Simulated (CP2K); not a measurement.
# PM6 run of C2HNa (SMILES C#[C][Na])

Aim: the vertical ionisation energy of C2HNa at PM6, from 2 runs. 

Program for the calculation: CP2K 2026.2.

6 further runs of the same task are left out: 4 that didn't finish, 2 set aside as unsound or not needed.

## Step 1: The system as given

C2HNa has 4 atoms, charge 0, and is taken as a singlet. SMILES: `C#[C][Na]`. The shape is that of a PBE0-D4/def2-TZVP optimisation.

Bond lengths: C1–C2 1.222 Å, C2–Na3 2.213 Å, C1–H4 1.067 Å. Angles: C1–C2–Na3 180.0°, C2–C1–H4 180.0°.

## Step 2: Energy and forces at PM6

File qs.inp:

```
&GLOBAL
   PROJECT_NAME qs
   RUN_TYPE ENERGY_FORCE
   PRINT_LEVEL MEDIUM
&END

&FORCE_EVAL
   METHOD QS
   &DFT
      &QS
         METHOD PM6
         EPS_DEFAULT 1.0E-10
         &SE
            &COULOMB
               CUTOFF [angstrom] 50
               RC_RANGE [angstrom] 0
            &END
            &EXCHANGE
               CUTOFF [angstrom] 50
               RC_RANGE [angstrom] 0
            &END
         &END
      &END
      # no periodic images
      &POISSON
         PERIODIC NONE
         POISSON_SOLVER ANALYTIC
      &END
      # SCF settings
      &SCF
         SCF_GUESS ATOMIC
         EPS_SCF 1.0E-06
         MAX_SCF 100
         ADDED_MOS 2
         &DIAGONALIZATION
            ALGORITHM STANDARD
         &END
         &MIXING
            METHOD DIRECT_P_MIXING
            ALPHA 0.4
         &END
      &END
      # extra output
      &PRINT
         &MOMENTS
            PERIODIC F
            REFERENCE COM
            MAX_MOMENT 1
         &END
         &MO ON
            ENERGIES T
            OCCUPATION_NUMBERS T
            NDIGITS 6
            &EACH
               QS_SCF 0
            &END
            ADD_LAST NUMERIC
         &END
         &HIRSHFELD OFF
         &END
      &END
   &END
   # structure
   &SUBSYS
      &CELL
         ABC 16.4 20.4 16.6
         PERIODIC NONE
      &END
      &COORD
         C      8.091350    11.366900     8.133300
         C      8.203850    10.162200     8.305100
         Na     8.407350     7.980800     8.616300
         H      7.992650    12.419200     7.983700
      &END
   &END
   # extra output
   &PRINT
      &FORCES ON
      &END
   &END
&END
```

Launch:

```
$ OMP_NUM_THREADS=1 cp2k.psmp -i qs.inp -o qs.out
```

Output:

```text
CP2K| version string:                                       CP2K version 2026.2
 CP2K| Input file name                                                    qs.inp

 GLOBAL| Basis set file name                                           BASIS_SET
 GLOBAL| Potential file name                                           POTENTIAL
 GLOBAL| Coordinate file name                                      __STD_INPUT__
 GLOBAL| Method name                                                        CP2K
 GLOBAL| Project name                                                         qs
 GLOBAL| Run type                                                   ENERGY_FORCE
 GLOBAL| FFT library                                                       FFTW3
 GLOBAL| Diagonalization library                                       ScaLAPACK
 GLOBAL| Global print level                                               MEDIUM
 GLOBAL| Total number of message passing processes                             1
 GLOBAL| Number of threads for this process                                    1
 GLOBAL| CPU model name                                                  UNKNOWN

 CELL| Volume [angstrom^3]:                                          5553.696000
 CELL| Vector a [angstrom]:      16.400     0.000     0.000   |a| =    16.400000
 CELL| Vector b [angstrom]:       0.000    20.400     0.000   |b| =    20.400000
 CELL| Vector c [angstrom]:       0.000     0.000    16.600   |c| =    16.600000
 CELL| Angle (b,c), alpha [degree]:                                    90.000000
 CELL| Angle (a,c), beta  [degree]:                                    90.000000
 CELL| Angle (a,b), gamma [degree]:                                    90.000000
 CELL| Numerically orthorhombic:                                             YES
 CELL| Periodicity                                                          NONE

 GENERATE|  Preliminary Number of Bonds generated:                             0
 GENERATE|  Achieved consistency in connectivity generation.

                                   2008 - 2015

 SEMIEMPIRICAL|                             Coulomb Integral cutoff/taper values
 SEMIEMPIRICAL| Cutoff [a.u.]                                             94.486
 SEMIEMPIRICAL| Taper  [a.u.]                                             94.486
 SEMIEMPIRICAL| Range  [a.u.]                                              0.000

 SEMIEMPIRICAL|                            Exchange Integral cutoff/taper values
 SEMIEMPIRICAL| Cutoff [a.u.]                                             94.486
 SEMIEMPIRICAL| Taper  [a.u.]                                             94.486
 SEMIEMPIRICAL| Range  [a.u.]                                              0.000

 ATOMIC KIND INFORMATION

  1. Atomic kind: C                                     Number of atoms:       2

     Orbital Basis Set                                             Carbon_STO-6G

       Number of orbital shell sets:                                           2
       Number of orbital shells:                                               2
       Number of primitive Cartesian functions:                               12
       Number of Cartesian basis functions:                                    4
       Number of spherical basis functions:                                    4
       Norm type:                                                              2

     AE Potential information for                                         Carbon
       Gaussian exponent of the core charge distribution:               3.373250
       Electronic configuration (s p d ...):                       2   2   0   0

  2. Atomic kind: Na                                    Number of atoms:       1

     Orbital Basis Set                                             Sodium_STO-6G

       Number of orbital shell sets:                                           2
       Number of orbital shells:                                               2
       Number of primitive Cartesian functions:                               12
       Number of Cartesian basis functions:                                    4
       Number of spherical basis functions:                                    4
       Norm type:                                                              2

     AE Potential information for                                         Sodium
       Gaussian exponent of the core charge distribution:               0.843313
       Electronic configuration (s p d ...):                       1   0   0   0

  3. Atomic kind: H                                     Number of atoms:       1

     Orbital Basis Set                                           Hydrogen_STO-6G

       Number of orbital shell sets:                                           1
       Number of orbital shells:                                               1
       Number of primitive Cartesian functions:                                6
       Number of Cartesian basis functions:                                    1
       Number of spherical basis functions:                                    1
       Norm type:                                                              2

     AE Potential information for                                       Hydrogen
       Gaussian exponent of the core charge distribution:              12.500000
       Electronic configuration (s p d ...):                       1   0   0   0

 MOLECULE KIND INFORMATION

 All atoms are their own molecule, skipping detailed information

 TOTAL NUMBERS AND MAXIMUM NUMBERS

  Total number of            - Atomic kinds:                                   3
                             - Atoms:                                          4
                             - Shell sets:                                     7
                             - Shells:                                         7
                             - Primitive Cartesian functions:                 42
                             - Cartesian basis functions:                     13
                             - Spherical basis functions:                     13

  Maximum angular momentum of the orbital basis functions:                     1

 MODULE QUICKSTEP: ATOMIC COORDINATES IN ANGSTROM

   Atom Kind Element         X             Y             Z       Z(eff)     Mass
      1    1 C     6      8.091350     11.366900      8.133300   4.0000  12.0107
      2    1 C     6      8.203850     10.162200      8.305100   4.0000  12.0107
      3    2 Na   11      8.407350      7.980800      8.616300   1.0000  22.9898
      4    3 H     1      7.992650     12.419200      7.983700   1.0000   1.0079

 SCF PARAMETERS         Density guess:                                    ATOMIC
                        --------------------------------------------------------
                        max_scf:                                             100
                        max_scf_history:                                       0
                        max_diis:                                              4
                        --------------------------------------------------------
                        eps_scf:                                        1.00E-06
                        eps_scf_history:                                0.00E+00
                        eps_diis:                                       1.00E-01
                        eps_eigval:                                     1.00E-05
                        --------------------------------------------------------
                        level_shift [a.u.]:                             0.000000
                        added MOs                                         2    0
                        --------------------------------------------------------
                        Mixing method:                           DIRECT_P_MIXING
                        --------------------------------------------------------
                        No outer SCF

 PW_GRID| Information for grid number                                          1
 PW_GRID| Cutoff [a.u.]                                                      1.0
 PW_GRID| spherical cutoff:                                                   NO
 PW_GRID|   Bounds   1             -7       7                Points:          15
 PW_GRID|   Bounds   2             -9       8                Points:          18
 PW_GRID|   Bounds   3             -7       7                Points:          15
 PW_GRID| Volume element (a.u.^3)   9.254         Volume (a.u.^3)     37478.1988
 PW_GRID| Grid span                                                    FULLSPACE

 POISSON| Solver                                                        ANALYTIC
 POISSON| Periodicity                                                       NONE

 Extrapolation method: initial_guess

 Number of electrons:                                                         10
 Number of occupied orbitals:                                                  5
 Number of molecular orbitals:                                                 7

 Number of orbital functions:                                                 13
 Number of independent orbital functions:                                     13

 SCF WAVEFUNCTION OPTIMIZATION

  Step     Update method      Time    Convergence         Total energy    Change
  ------------------------------------------------------------------------------
     1 P_Mix/Diag. 0.40E+00    0.0     0.98612831        -6.8097488162 -6.81E+00
     2 P_Mix/Diag. 0.40E+00    0.0     0.58892023        -7.7612622834 -9.52E-01
     3 P_Mix/Diag. 0.40E+00    0.0     0.34959906        -8.4345285266 -6.73E-01
     4 P_Mix/Diag. 0.40E+00    0.0     0.20741760        -8.8789798266 -4.44E-01
     5 P_Mix/Diag. 0.40E+00    0.0     0.12309420        -9.1620288002 -2.83E-01
     6 P_Mix/Diag. 0.40E+00    0.0     0.07691718        -9.3386917559 -1.77E-01
     7 DIIS/Diag.  0.80E-02    0.0     0.08317472        -9.4476362665 -1.09E-01
     8 DIIS/Diag.  0.77E-03    0.0     0.00191008        -9.6174197263 -1.70E-01
     9 DIIS/Diag.  0.73E-03    0.0     0.01032537        -9.6174200704 -3.44E-07
    10 DIIS/Diag.  0.20E-02    0.0     0.00663349        -9.6173905590  2.95E-05
    11 DIIS/Diag.  0.97E-04    0.0     0.00019500        -9.6174246515 -3.41E-05
    12 DIIS/Diag.  0.37E-04    0.0     0.00005994        -9.6174246991 -4.76E-08
    13 DIIS/Diag.  0.98E-05    0.0     0.00001996        -9.6174247037 -4.59E-09
    14 DIIS/Diag.  0.27E-05    0.0     0.00000569        -9.6174247041 -4.28E-10
    15 DIIS/Diag.  0.83E-06    0.0     0.00000272        -9.6174247041 -3.27E-11
    16 DIIS/Diag.  0.97E-07    0.0     0.00000017        -9.6174247041 -4.42E-12

  *** SCF run converged in    16 steps ***

  Core-core repulsion energy [eV]:                            255.46236398705847
  Core Hamiltonian energy [eV]:                              -434.39323756067546
  Two-electron integral energy [eV]:                         -165.54512352471596
  Electronic energy [eV]:                                    -517.16579932303353

  Total energy [eV]:                                         -261.70343533597497

  Atomic reference energy [eV]:                               264.38857175852348
  Heat of formation [kcal/mol]:                                61.92072181332217

 MO| EIGENVALUES AND OCCUPATION NUMBERS
 MO|
 MO|  Index      Eigenvalue [a.u.]        Eigenvalue [eV]             Occupation
 MO|      1              -0.818093             -22.261445               2.000000
 MO|      2              -0.557445             -15.168838               2.000000
 MO|      3              -0.315944              -8.597264               2.000000
 MO|      4              -0.300777              -8.184554               2.000000
 MO|      5              -0.300777              -8.184553               2.000000
 MO|      6               0.011823               0.321727               0.000000
 MO|      7               0.157769               4.293120               0.000000
 MO| Sum:                                                              10.000000
 MO| E(Fermi):           -0.300777 a.u.         -8.184553 eV
 MO| Band gap:            0.312600 a.u.          8.506280 eV

 POPULATION ANALYSIS

  # Atom   Element   Kind        Atomic population                    Net charge
       1      C         1                 4.489977                     -0.489977
       2      C         1                 4.315239                     -0.315239
       3      Na        2                 0.348861                      0.651139
       4      H         3                 0.845923                      0.154077
 # Total charge                          10.000000                      0.000000

 SE_DIPOLE| Dipole type                                             non-periodic
 SE_DIPOLE| Moment [a.u.]          -0.31915211       3.42357778      -0.48865309
 SE_DIPOLE| Moment [Debye]         -0.81120367       8.70186590      -1.24203214
 SE_DIPOLE| Derivative [a.u.]       0.00000000       0.00000000       0.00000000

 ENERGY| Total FORCE_EVAL ( QS ) energy [hartree]             -9.617424704143463

 FORCES| Atomic forces [hartree/bohr]
 FORCES|   Atom     x               y               z               |f|
 FORCES|      1  1.35926299E-03 -1.49445866E-02  2.17027878E-03   1.51624001E-02
 FORCES|      2 -1.65803582E-03  1.78520775E-02 -2.55671214E-03   1.81102880E-02
 FORCES|      3 -1.54558727E-03  1.65817241E-02 -2.36680591E-03   1.68209448E-02
 FORCES|      4  1.84436010E-03 -1.94892149E-02  2.75323927E-03   1.97689527E-02
 FORCES| Sum     2.68882139E-17 -1.17961196E-16  2.94902991E-17
 FORCES| Total atomic force                                       1.24529104E-16

 MEMORY| Estimated peak process memory [MiB]                                 138

 -------------------------------------------------------------------------------
 ----                             MULTIGRID INFO                            ----
 -------------------------------------------------------------------------------
 total grid count     :           930              cutoff [a.u.]            1.00

 -------------------------------------------------------------------------------
 -                                                                             -
 -                                T I M I N G                                  -
 -                                                                             -
 -------------------------------------------------------------------------------
 SUBROUTINE                       CALLS  ASD         SELF TIME        TOTAL TIME
                                MAXIMUM       AVERAGE  MAXIMUM  AVERAGE  MAXIMUM
 CP2K                                 1  1.0    0.004    0.004    0.041    0.041
 qs_forces                            1  2.0    0.000    0.000    0.031    0.031
 qs_energies                          1  3.0    0.000    0.000    0.029    0.029
 scf_env_do_scf                       1  4.0    0.000    0.000    0.028    0.028
 scf_env_do_scf_inner_loop           16  5.0    0.001    0.001    0.028    0.028
 qs_scf_new_mos                      16  6.0    0.000    0.000    0.019    0.019
 calculate_dm_sparse                 16  7.0    0.000    0.000    0.013    0.013
 cp_dbcsr_plus_fm_fm_t               16  8.0    0.000    0.000    0.013    0.013
 dbcsr_multiply_generic              16  9.0    0.001    0.001    0.010    0.010
 rebuild_ks_matrix                   17  6.8    0.000    0.000    0.006    0.006
 build_se_fock_matrix                17  7.8    0.000    0.000    0.006    0.006
 qs_ks_update_qs_env                 16  6.0    0.000    0.000    0.005    0.005
 make_m2s                            32 10.0    0.000    0.000    0.005    0.005
 qs_init_subsys                       1  2.0    0.001    0.001    0.005    0.005
 build_fock_matrix_coulomb           17  8.8    0.001    0.001    0.004    0.004
 -------------------------------------------------------------------------------

 -------------------------------------------------------------------------------
```

Run time: 0.42 s. Hardware: 1 thread of Arm Neoverse N1, shared host; peak memory 0.13 GiB.

[end of part 1 of 2]
